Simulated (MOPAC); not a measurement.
# CH4BO (SMILES [BH]OC) at PM6

Aim: the adiabatic ionisation energy of CH4BO at PM6, from 2 runs. 

The calculation is run with MOPAC 23.2.5.

11 further runs of the same task are left out: 11 set aside as unsound or not needed.

## Step 1: The system as given

The species is CH4BO (7 atoms), meant as a doublet with charge 0. As SMILES, `[BH]OC`. All atoms were displaced at random from a relaxed shape. The run starts from this shape.

Bond lengths: B1–O2 1.307 Å, O2–C3 1.425 Å, B1–H4 1.194 Å, C3–H5 1.101 Å, C3–H6 1.092 Å, C3–H7 1.099 Å. Angles: B1–O2–C3 123.0°, O2–B1–H4 126.8°, O2–C3–H5 111.6°, O2–C3–H6 108.0°, O2–C3–H7 109.7°, H5–C3–H6 109.3°, H5–C3–H7 109.5°, H6–C3–H7 108.8°.

## Step 2: A structure relaxation at PM6

The input, run.mop:

```
PM6 GNORM=0.01 CYCLES=300 DOUBLET PRECISE EF DISP GRADIENTS AUX(PRECISION=6) T=10M THREADS=1
CH4BO charge 0

B     -1.299671 +1    -1.013674 +1    -0.175046 +1
O     -0.272338 +1    -0.709695 +1     0.573211 +1
C      0.646520 +1     0.329323 +1     0.245331 +1
H     -1.620600 +1    -0.488579 +1    -1.198584 +1
H      0.364831 +1     0.839229 +1    -0.688551 +1
H      0.644912 +1     1.050861 +1     1.064473 +1
H      1.658084 +1    -0.089457 +1     0.144737 +1
```

Run with:

```sh
$ mopac run.mop
```

run.out:

```text
MOPAC v23.2.5
PM6 CALCULATION RESULTS
[...]
 *  GNORM      - EXIT WHEN GRADIENT NORM DROPS BELOW 0.010
[...]
           Empirical Formula: C H4 O B  =     7 atoms
      MOLECULAR POINT GROUP   :   Cs
[...]
 CYCLE:     1 TIME:   0.008 TIME LEFT: 10.00M  GRAD.:    45.334 HEAT: -19.34494
[...]
 CYCLE:    40 TIME:   0.000 TIME LEFT: 10.00M  GRAD.:     0.008 HEAT: -21.15069
[...]
     SCF FIELD WAS ACHIEVED
[...]
                              SUM =        -21.15069 KCAL/MOL = FINAL HEAT OF FORMATION
          TOTAL ENERGY            =       -522.68564 EV
          ELECTRONIC ENERGY       =      -1304.14889 EV
          CORE-CORE REPULSION     =        781.46325 EV
          COSMO AREA              =         87.86 SQUARE ANGSTROMS
          COSMO VOLUME            =         69.72 CUBIC ANGSTROMS
          GRADIENT NORM           =          0.00757          =       0.00286 PER ATOM
          IONIZATION POTENTIAL    =          7.548628 EV
          ALPHA SOMO LUMO (EV)    =         -7.549  0.918
          BETA  SOMO LUMO (EV)    =        -11.789  0.044
          NO. OF ALPHA ELECTRONS  =          9
          NO. OF BETA  ELECTRONS  =          8
          MOLECULAR WEIGHT        =         42.8520         POINT GROUP:  Cs
[...]
                             CARTESIAN COORDINATES
   1    B       -1.314607578    -1.019123411    -0.186729180
   2    O       -0.273725989    -0.684977442     0.530084069
   3    C        0.694097749     0.365288497     0.260898232
   4    H       -1.830694034    -0.675738333    -1.185715351
   5    H        0.455472924     0.894702714    -0.662560031
   6    H        0.650411608     1.029626840     1.129701278
   7    H        1.662240838    -0.141326618     0.196998663
           Empirical Formula: C H4 O B  =     7 atoms
      MOLECULAR POINT GROUP   :   Cs
[...]
              NET ATOMIC CHARGES AND DIPOLE CONTRIBUTIONS
  ATOM NO.   TYPE          CHARGE      No. of ELECS.   s-Pop       p-Pop
    1          B           0.065381        2.9346     1.28284     1.65178
    2          O          -0.345151        6.3452     1.74664     4.59851
    3          C          -0.210351        4.2104     1.10886     3.10149
    4          H           0.057823        0.9422     0.94218
    5          H           0.130723        0.8693     0.86928
    6          H           0.150831        0.8492     0.84917
    7          H           0.150744        0.8493     0.84926
 DIPOLE           X         Y         Z       TOTAL
 POINT-CHG.     0.792     1.464    -0.985     1.934
 HYBRID         0.425     0.357     0.014     0.555
 SUM            1.217     1.821    -0.971     2.396
[...]
                    (S**2)  =    0.755219
[...]
 * JOB ENDED NORMALLY *
[...]
```

It took 0.16 s on 1 thread of Arm Neoverse N1, shared host.

Steps, from the record of the run:

```tsv
step	energy from the first frame kept (eV)	largest force (eV/Å)
0	0.0000	1.1692
2	-0.0364	0.5097
4	-0.0500	0.3604
6	-0.0562	0.1671
8	-0.0640	0.1918
10	-0.0731	0.1407
12	-0.0778	0.0404
14	-0.0781	0.0234
16	-0.0783	0.0061
18	-0.0783	0.0022
20	-0.0783	0.0011
22	-0.0783	0.0006
24	-0.0783	0.0007
26	-0.0783	0.0033
28	-0.0783	0.0040
30	-0.0783	0.0040
32	-0.0783	0.0006
34	-0.0783	0.0003
36	-0.0783	0.0003
38	-0.0783	0.0003
39	-0.0783	0.0002
```

After the run. Bond lengths: B1–O2 1.307 Å, O2–C3 1.453 Å, B1–H4 1.176 Å, C3–H5 1.091 Å, C3–H6 1.095 Å, C3–H7 1.095 Å. Angles: B1–O2–C3 127.8°, O2–B1–H4 137.8°, O2–C3–H5 111.2°, O2–C3–H6 105.4°, O2–C3–H7 105.4°, H5–C3–H6 111.6°, H5–C3–H7 111.6°, H6–C3–H7 111.3°.

## Step 3: The singlet cation: a structure relaxation at PM6

The input, job.mop:

```
PM6 DISP GNORM=0.05 CYCLES=300 CHARGE=1 AUX(PRECISION=9) THREADS=1
optimise of CH4BO

B     -1.314608 +1    -1.019123 +1    -0.186729 +1
O     -0.273726 +1    -0.684977 +1     0.530084 +1
C      0.694098 +1     0.365288 +1     0.260898 +1
H     -1.830694 +1    -0.675738 +1    -1.185715 +1
H      0.455473 +1     0.894703 +1    -0.662560 +1
H      0.650412 +1     1.029627 +1     1.129701 +1
H      1.662241 +1    -0.141327 +1     0.196999 +1
```

Run with:

```sh
$ mopac job.mop
```

job.out:

```text
MOPAC v23.2.5
PM6 CALCULATION RESULTS
[...]
 *  GNORM      - EXIT WHEN GRADIENT NORM DROPS BELOW 0.050
[...]
           Empirical Formula: C H4 O B  =     7 atoms
      MOLECULAR POINT GROUP   :   Cs
[...]
 CYCLE:     1 TIME:   0.008 TIME LEFT:  2.00D  GRAD.:    91.095 HEAT:  148.8089
[...]
 CYCLE:    37 TIME:   0.000 TIME LEFT:  2.00D  GRAD.:     0.042 HEAT:  124.3753
[...]
     SCF FIELD WAS ACHIEVED
[...]
                              SUM =        124.37533 KCAL/MOL = FINAL HEAT OF FORMATION
          TOTAL ENERGY            =       -516.37504 EV
          ELECTRONIC ENERGY       =      -1295.90472 EV
          CORE-CORE REPULSION     =        779.52968 EV
          COSMO AREA              =         88.19 SQUARE ANGSTROMS
          COSMO VOLUME            =         68.73 CUBIC ANGSTROMS
          GRADIENT NORM           =          0.04247          =       0.01605 PER ATOM
          IONIZATION POTENTIAL    =         18.485774 EV
          HOMO LUMO ENERGIES (EV) =        -18.486 -5.417
          NO. OF FILLED LEVELS    =          8
          MOLECULAR WEIGHT        =         42.8520         POINT GROUP:  C3v
[...]
                             CARTESIAN COORDINATES
   1    B       -1.344198235    -1.026962566    -0.219601898
   2    O       -0.352391258    -0.387705617     0.067020124
   3    C        0.819126616     0.366464503     0.404332402
   4    H       -2.292987816    -1.638753943    -0.493527207
   5    H        0.927529885     1.132792172    -0.382530843
   6    H        0.626162638     0.804182526     1.398995277
   7    H        1.655444476    -0.353737065     0.412945261
           Empirical Formula: C H4 O B  =     7 atoms
      MOLECULAR POINT GROUP   :   C3v
[...]
              NET ATOMIC CHARGES AND DIPOLE CONTRIBUTIONS
  ATOM NO.   TYPE          CHARGE      No. of ELECS.   s-Pop       p-Pop
    1          B           0.711044        2.2890     1.06318     1.22577
    2          O          -0.371225        6.3712     1.55883     4.81240
    3          C          -0.076440        4.0764     1.13554     2.94090
    4          H           0.175528        0.8245     0.82447
    5          H           0.187019        0.8130     0.81298
    6          H           0.187060        0.8129     0.81294
    7          H           0.187014        0.8130     0.81299
 DIPOLE           X         Y         Z       TOTAL
 POINT-CHG.    -2.259    -1.457    -0.654     2.767
 HYBRID         0.351     0.227     0.102     0.430
 SUM           -1.908    -1.231    -0.552     2.337
[...]
 * JOB ENDED NORMALLY *
[...]
```

Run time: 0.14 s. Hardware: 1 thread of Arm Neoverse N1, shared host.

Steps, from the record of the run:

```tsv
step	energy from the first frame kept (eV)	largest force (eV/Å)
0	0.0000	3.0814
2	-0.2336	2.9898
4	-0.4419	1.1213
6	-0.5198	0.6607
8	-0.6029	0.7502
10	-0.7322	1.0458
12	-0.8836	0.9655
14	-0.9712	1.0029
16	-1.0237	0.4347
18	-1.0516	0.4875
20	-1.0585	0.0994
22	-1.0592	0.0317
24	-1.0593	0.0159
26	-1.0594	0.0136
28	-1.0595	0.0194
30	-1.0595	0.0176
32	-1.0595	0.0072
34	-1.0595	0.0020
36	-1.0595	0.0013
```

After the run. Bond lengths: B1–O2 1.214 Å, O2–C3 1.434 Å, B1–H4 1.162 Å, C3–H5 1.104 Å, C3–H6 1.104 Å, C3–H7 1.104 Å. Angles: B1–O2–C3 179.9°, O2–B1–H4 180.0°, O2–C3–H5 106.1°, O2–C3–H6 106.1°, O2–C3–H7 106.1°, H5–C3–H6 112.6°, H5–C3–H7 112.6°, H6–C3–H7 112.6°.

## Step 4: Results

At PM6:

```
                                                               quantity           value
                                    run 1, PM6: total energy at the end    -19.20834 Eh
                                              run 1, PM6: dipole moment          2.40 D
                                 run 1, PM6: HOMO energy (over α and β)        -7.55 eV
                                 run 1, PM6: LUMO energy (over α and β)         0.04 eV
                                          run 1, PM6: heat of formation  -21.2 kcal/mol
                                                       run 1, PM6: ⟨S²⟩           0.755
                                singlet cation: total energy at the end    -18.97643 Eh
                                            singlet cation: HOMO energy       -18.49 eV
                                            singlet cation: LUMO energy        -5.42 eV
                                          singlet cation: HOMO–LUMO gap        13.07 eV
                                      singlet cation: heat of formation  124.4 kcal/mol
adiabatic ionisation energy (to the singlet cation, no zero-point term)        6.311 eV
```

What this shows: The adiabatic ionisation energy (to the singlet cation, no zero-point term) is 6.31 eV (146 kcal/mol). The optimisation (run 1, PM6) took 39 steps and changed the energy by -0.078 eV. The optimisation (singlet cation) took 36 steps and changed the energy by -1.060 eV.
